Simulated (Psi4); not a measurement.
# BH3S2 (SMILES SBS): PBE0/aug-cc-pVDZ

What is the energy change on altering one bond length of BH3S2 at PBE0/aug-cc-pVDZ? 

The results are computed with Psi4 1.11.

1 further run of the same task is left out (set aside as unsound or not needed).

### Step 1. The molecule

The species is BH3S2 (6 atoms), meant as a singlet with charge 0. SMILES: `SBS`. The coordinates come from a PBE0-D4/def2-TZVP relaxation. This is one conformer, not always the lowest.

Bond lengths: S1–B2 1.783 Å, B2–S3 1.787 Å, S1–H4 1.346 Å, B2–H5 1.190 Å, S3–H6 1.342 Å. Angles: S1–B2–S3 122.5°, S1–B2–H5 116.2°, S3–B2–H5 121.4°, B2–S1–H4 98.9°, B2–S3–H6 97.3°.

### Step 2. The energy at PBE0/aug-cc-pVDZ

The input, run_ase.py:

```python
import numpy as np
from ase.calculators.psi4 import Psi4
from ase import Atoms

mol = Atoms(['S', 'B', 'S', 'H', 'H', 'H'], positions=[
    [-0.819900, -0.605200, -1.516500],
    [0.091400, -0.453600, 0.008900],
    [0.333100, 1.114800, 0.829800],
    [-1.145600, 0.688100, -1.694600],
    [0.535500, -1.462200, 0.457500],
    [1.047600, 0.654100, 1.868800],
])
calc = Psi4(atoms=mol, method='pbe0', basis='aug-cc-pVDZ', memory='1600MB', num_threads=1, charge=0, multiplicity=1, label='psi4-calc')
calc.psi4.set_options({'puream': True, 'e_convergence': 1e-09, 'd_convergence': 1e-08, 'scf_type': 'pk', 'dft_radial_points': 99, 'dft_spherical_points': 590})
mol.calc = calc

print(f'energy: {mol.get_potential_energy():.6f} eV')
```

Started as:

```console
$ python run_ase.py
```

psi4-calc.dat:

```text
[...]
  Running in c1 symmetry.
[...]
  Nuclear repulsion =  119.768715267477347
[...]
  Multiplicity = 1
[...]
  Nalpha       = 20
  Nbeta        = 20
[...]
    Number of basis functions: 104
[...]
   @RKS iter   1:  -822.65239709226967   -1.67072e-01   4.18313e-03 ADIIS/DIIS
[...]
   @RKS iter  11:  -822.78544008558072   -8.07177e-12   7.12703e-09 DIIS
[...]
    Orbital Energies [Eh]
    ---------------------
    Doubly Occupied:
       1A    -89.056542     2A    -89.055242     3A     -8.025938
       4A     -8.024459     5A     -6.835872     6A     -5.962157
       7A     -5.960732     8A     -5.958143     9A     -5.956592
      10A     -5.955572    11A     -5.954093    12A     -0.796147
      13A     -0.758537    14A     -0.520976    15A     -0.468024
      16A     -0.415277    17A     -0.355259    18A     -0.341970
      19A     -0.333714    20A     -0.279296
[...]
  @RKS Final Energy:  -822.78544008558072
   => Energetics <=
    Nuclear Repulsion Energy =            119.7687152674773472
    One-Electron Energy =               -1372.9970799250741038
    Two-Electron Energy =                 472.9349738180581539
    DFT Exchange-Correlation Energy =     -42.4920492460420931
    Empirical Dispersion Energy =           0.0000000000000000
    VV10 Nonlocal Energy =                  0.0000000000000000
    Total Energy =                       -822.7854400855808308
[...]
 Multipole Moments:
 ------------------------------------------------------------------------------------
     Multipole            Electronic (a.u.)      Nuclear  (a.u.)        Total (a.u.)
 ------------------------------------------------------------------------------------
 L = 1.  Multiply by 2.5417464519 to convert [e a0] to [Debye]
 Dipole X            :         -0.5287046            0.6561935            0.1274889
 Dipole Y            :          0.0787613            0.0595063            0.1382676
 Dipole Z            :         -0.8402825            1.0857936            0.2455111
 Magnitude           :                                                    0.3092686
[...]
```

On the terminal:

```text
energy: -22389.132225 eV
```

Wall time 26 s (1 thread of Intel Xeon Platinum 8488C (Sapphire Rapids), shared host); peak memory 0.81 GiB.

### Step 3. The distorted shape: energy and gradient at PBE0/aug-cc-pVDZ

The input, job.py:

```python
import psi4

psi4.set_memory('1600 MB')
psi4.set_num_threads(1)
psi4.set_output_file('output.dat', False)

molecule = psi4.geometry("""
0 1
S     -1.677313    -0.052351    -2.763319
B     -0.766013     0.099249    -1.237919
S     -0.524313     1.667649    -0.417019
H     -2.003013     1.240949    -2.941419
H     -0.321913    -0.909351    -0.789319
H      1.047600     0.654100     1.868800
units angstrom
symmetry c1
no_reorient
no_com
""")

psi4.set_options({
    'basis': 'aug-cc-pVDZ',
    'puream': True,
    'e_convergence': 1e-09,
    'd_convergence': 1e-08,
    'scf_type': 'pk',
    'dft_radial_points': 99,
    'dft_spherical_points': 590,
})

e_tot, wfn = psi4.gradient('pbe0', return_wfn=True)
psi4.oeprop(wfn, 'MULLIKEN_CHARGES', 'DIPOLE', 'WIBERG_LOWDIN_INDICES')
print('gradient / Eh bohr^-1')
print(e_tot.np.round(6))
print(f'energy = {wfn.energy():.10f} Eh')
for k, v in sorted(psi4.core.scalar_variables().items()):
    print(f'{k:45s} {v:18.10f}')
```

Started as:

```console
$ python job.py
```

output.dat:

```text
[...]
  Running in c1 symmetry.
[...]
  Nuclear repulsion =  115.336084454167647
[...]
  Multiplicity = 1
[...]
  Nalpha       = 20
  Nbeta        = 20
[...]
    Number of basis functions: 104
[...]
   @RKS iter   1:  -822.23272542550944   -2.86457e-02   5.33047e-03 DIIS/ADIIS
[...]
   @RKS iter  14:  -822.61114380037122   -3.86535e-12   8.92428e-09 DIIS
[...]
  @RKS Final Energy:  -822.61114380037122
   => Energetics <=
    Nuclear Repulsion Energy =            115.3360844541676471
    One-Electron Energy =               -1363.7927186028982760
    Two-Electron Energy =                 468.1924790083429571
    DFT Exchange-Correlation Energy =     -42.3469886599834453
    Empirical Dispersion Energy =           0.0000000000000000
    VV10 Nonlocal Energy =                  0.0000000000000000
    Total Energy =                       -822.6111438003712237
[...]
  -Total Gradient:
     Atom            X                  Y                   Z
    ------   -----------------  -----------------  -----------------
       1        0.003499567751     0.005152782194     0.007109106229
       2       -0.005395185771    -0.010118262276    -0.011552845561
       3       -0.015994527803     0.018835046781    -0.020938268666
       4        0.002028218207    -0.005991592057     0.001670511986
       5       -0.001339656123     0.003934679461    -0.001108376278
       6        0.017200198198    -0.011810318214     0.024818203125
[...]
 Multipole Moments:
 ------------------------------------------------------------------------------------
     Multipole            Electronic (a.u.)      Nuclear  (a.u.)        Total (a.u.)
 ------------------------------------------------------------------------------------
 L = 1.  Multiply by 2.5417464519 to convert [e a0] to [Debye]
 Dipole X            :         76.1991180          -76.2190929           -0.0199749
 Dipole Y            :        -51.6233517           51.6399997            0.0166480
 Dipole Z            :        111.3468465         -111.3746772           -0.0278307
 Magnitude           :                                                    0.0380881
[...]
  Mulliken Charges: (a.u.)
   Center  Symbol    Alpha    Beta     Spin     Total
       1     S     8.08486  8.08486  0.00000 -0.16972
       2     B     2.66230  2.66230  0.00000 -0.32460
       3     S     8.10930  8.10930  0.00000 -0.21860
       4     H     0.47037  0.47037  0.00000  0.05926
       5     H     0.19134  0.19134  0.00000  0.61732
       6     H     0.48183  0.48183  0.00000  0.03633
   Total alpha = 20.00000, Total beta = 20.00000, Total charge = -0.00000
  Wiberg Bond Indices using Orthogonal Lowdin Orbitals:
[...]
```

The script printed:

```text
gradient / Eh bohr^-1
[[ 0.0035    0.005153  0.007109]
 [-0.005395 -0.010118 -0.011553]
 [-0.015995  0.018835 -0.020938]
 [ 0.002028 -0.005992  0.001671]
 [-0.00134   0.003935 -0.001108]
 [ 0.0172   -0.01181   0.024818]]
energy = -822.6111438004 Eh
CURRENT ENERGY                                   -822.6111438004
CURRENT REFERENCE ENERGY                         -822.6111438004
DD SOLVATION ENERGY                                 0.0000000000
DFT FUNCTIONAL TOTAL ENERGY                      -822.6111438004
DFT TOTAL ENERGY                                 -822.6111438004
DFT VV10 ENERGY                                     0.0000000000
DFT XC ENERGY                                     -42.3469886600
GRID ELECTRONS ALPHA                               19.9999997038
GRID ELECTRONS BETA                                19.9999997038
GRID ELECTRONS TOTAL                               39.9999994075
NUCLEAR REPULSION ENERGY                          115.3360844542
ONE-ELECTRON ENERGY                             -1363.7927186029
PCM POLARIZATION ENERGY                             0.0000000000
PE ENERGY                                           0.0000000000
SCF ITERATION ENERGY                             -822.6111438004
SCF ITERATIONS                                     14.0000000000
SCF TOTAL ENERGY                                 -822.6111438004
TWO-ELECTRON ENERGY                               468.1924790083
XC GRID RADIAL POINTS                              99.0000000000
XC GRID SPHERICAL POINTS                          590.0000000000
XC GRID TOTAL POINTS                           339913.0000000000
```

Wall time 49 s (1 thread of Intel Xeon Platinum 8488C (Sapphire Rapids), shared host); peak memory 0.76 GiB.

### Step 4. Results

Level: PBE0/aug-cc-pVDZ.

| quantity | value |
| --- | --- |
| first shape: total energy | -822.78544 Eh |
| first shape: dipole moment | 0.79 D |
| first shape: HOMO energy | -7.60 eV |
| first shape: LUMO energy | -0.97 eV |
| first shape: HOMO–LUMO gap | 6.63 eV |
| distorted shape: total energy | -822.61114 Eh |
| distorted shape: dipole moment | 0.10 D |
| distorted shape: HOMO energy | -7.66 eV |
| distorted shape: LUMO energy | -5.44 eV |
| distorted shape: HOMO–LUMO gap | 2.22 eV |
| distorted shape: largest force on an atom | 1.667 eV/Å |
| energy change with the S3–H6 bond stretched from 1.342 to 2.953 Å | 4.743 eV |

**Reading.** One bond (distorted shape) is far stretched, which a spin-restricted single reference describes badly; a broken-symmetry solution may lie lower. With the S3–H6 bond stretched from 1.342 to 2.953 Å the energy rises by 4.74 eV (458 kJ/mol). The first shape isn't relaxed at this level, so the change isn't measured from a minimum. A restricted reference can't describe the breaking bond well at this length. Mulliken charges (distorted shape) run from -0.32 on B2 to +0.62 on H5; in a basis this large or diffuse they mean little.
